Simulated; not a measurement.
The input, for the program:

```yaml
crystal:
  periodic: [false, false, false]
  atoms:
    - {symbol: P, position_ang: [0.000000, 0.000000, 0.000000]}
    - {symbol: H, position_ang: [0.000000, 0.000000, 3.818000]}
basis:
  gaussian: {orbitals: aug-cc-pVDZ, fitting: {mean_field: def2-universal-jkfit}}
magnetization: {spin_polarized: false, initial_magnetization: 2}
correlation: {method: fic_mrcisd_q_relaxed, electrons: outside_noble_gas, active_space: {window: {electrons: 2, orbitals: 3}, states: [{multiplicity: 3, weights: [1, 1, 1, 0.5]}]}}
```

```sh
$ dft run in.yaml --threads 1 --pin off --events-out ev --progress --plain --max-ram 2393MiB
```

Log:

```
146 factors; integrals over basis functions are off by at most 7.3e-1 eV
mean field evaluation 1: about -9278.8552 eV, gradient 1.2e1 eV
mean field evaluation 2: about -9274.5714 eV, gradient 2.1e1 eV
mean field evaluation 4: about -9281.5381 eV, gradient 6.4e0 eV
mean field evaluation 8: about -9282.2746 eV, gradient 3.0e-1 eV
mean field evaluation 16: about -9280.4996 eV, gradient 6.4e-3 eV
mean field evaluation 32: about -9281.6041 eV, gradient 5.9e0 eV
mean field evaluation 64: about -9282.2712 eV, gradient 5.0e-1 eV
mean field evaluation 96: about -9282.2590 eV, gradient 1.6e-6 eV
mean field evaluation 128: about -9282.2761 eV, gradient 1.0e-6 eV
mean field -9282.27605268 eV, -341.1173531834 hartree, gradient 1.0e-6 eV, S^2 2.000000; 17 other end points of the search recorded, 0 dependent functions left out
reference -9282.27605268 eV, -341.1173531834 hartree; 9, 7 occupied and 27, 29 virtual orbitals, 146 factors
Error: 4 states are sought, and the space of determinants holds 3 states of this symmetry and spin
```

The run gave no result to rely on (stopped by an error).

Ran on 1 thread of Intel Xeon, shared host: 2.8 s wall, 0.2 GiB peak host memory.
